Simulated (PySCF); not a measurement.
Work out the structure from these simulated measurements.

Elements present: C, Cl, H, N and S. Monoisotopic mass: 119.9549 u.

| Item | Value |
| --- | --- |
| Dipole | 0.89 D [PBE0/def2-SVPD] |
| Rotational structure | rotational constants A, B, C: 7.749, 1.618, 1.338 GHz [PBE0-D3(BJ)/def2-SVP] |
| 13C NMR | chemical shifts (computed TMS as zero) by class: 153.8 (1 C), 153.4 (1 C) ppm [GIAO PBE0/pcSseg-1] |
| UV, first state | lowest singlet excitation: 5.19 eV (239 nm, f = 0.150) [TDDFT PBE0/def2-SVPD] |
| NMR, other nuclei | isotropic shieldings of nuclei other than C and H, by class: -145 (1 N), -116 (1 N), -53 (1 S), 718 (1 Cl) ppm [GIAO PBE0/pcSseg-1] |
| 1H NMR | chemical shifts (computed TMS as zero) by class: 8.22 (1 H) ppm [GIAO PBE0/pcSseg-1] |

Gas-phase values; electronic properties from PySCF, density fitting. Levels stand in brackets. Geometry: PBE0-D3(BJ)/def2-SVP; no solvent, vibrations or thermal averaging. NMR classes are plain means over equivalent atoms (diastereotopic ones count apart unless rotation or inversion swaps them), as if these changed places fast.

**Question.** Which formula fits the mass and the elements?

**Answer.** C2HClN2S (calculated 119.9549). No other formula that holds each of these elements comes within 0.0003 u with a fitting electron parity and a possible valence count.

**Question.** What is the compound? Reason from the data.

**Answer.** Numbering: `[Cl:1][c:2]1[cH:3][n:4][s:5][n:6]1`. Its formula, C2HClN2S, gives 3 degrees of unsaturation: 1 ring and 2 π bonds in the structure found (Kekulé form). 2 carbons fall into 2 classes; from least to most shielded: aromatic C–Cl carbon [C2] (153.8 ppm), aromatic CH next to a ring nitrogen [C3] (153.4 ppm). The one hydrogen (8.22 ppm): aromatic hydrogen. The other shieldings belong to: -145 ppm, pyridine-type nitrogen [N4]; -116 ppm, pyridine-type nitrogen [N6]; -53 ppm, ring sulfur [S5]; 718 ppm, aryl chlorine [Cl1]. S1 is mainly HOMO→LUMO (weight 0.93); the largest Löwdin shares of the orbital it empties are 0.36 on the ring sulfur, 0.21 on the aryl chlorine, 0.15 on the aromatic C–Cl carbon and 0.13 on the aromatic CH next to a ring nitrogen, of the orbital it fills 0.25 on a pyridine-type nitrogen, 0.23 on a pyridine-type nitrogen, 0.22 on the ring sulfur and 0.13 on the aromatic CH next to a ring nitrogen. The optimised geometry has point group Cs and is an asymmetric top. Structure: `Clc1cnsn1`. Computed isomers that give other values at the same levels: `Clc1ncsn1` (13C chemical shifts (computed TMS as zero) by class: 179.7 (1 C), 168.4 (1 C) ppm); `Clc1ncns1` (rotational constant A: 5.878 GHz; this holds for the one conformer computed). The assignments are read from this structure; whether some other isomer fits the data as well wasn't checked.

Wall-clock times with 7 atoms in the input: PBE0/pcSseg-1 NMR shielding (2 runs), 6.2 to 8.3 s each; PBE0-D3(BJ)/def2-SVP geometry optimisation (2 runs), 13 to 18 s each; TDDFT PBE0/def2-SVPD, 45 s. They ran on one thread (processor not recorded). Each time covers all that its run computed.
